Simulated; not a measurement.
We consider bcc V, described by PBE (PAW).

A relaxed, unreconstructed slab of the (211) face has 12 atoms, two equal faces of 11.013 Å² each and an energy of -34945.2389 eV. A bulk cell of 6 atoms with the same orientation and in-plane k mesh has -17474.4788 eV. Energies are extrapolated to zero smearing.

Run with plane-wave cutoff 500 eV, 14×22×1 k mesh (along the axes of the cell as run), Fermi–Dirac smearing 0.1 eV, scalar-relativistic PAW data made under PBE.

Worked out: γ = (E_slab − N E_bulk per atom)/2A = [-34945.2389 − 12 × (-17474.4788/6)]/(2 × 11.013) = 0.1688 eV/Å². With 16.022 J/m² per eV/Å² this is 2.70 J/m², or 1.86 eV per surface cell and face.

The program is a code for electronic structure.
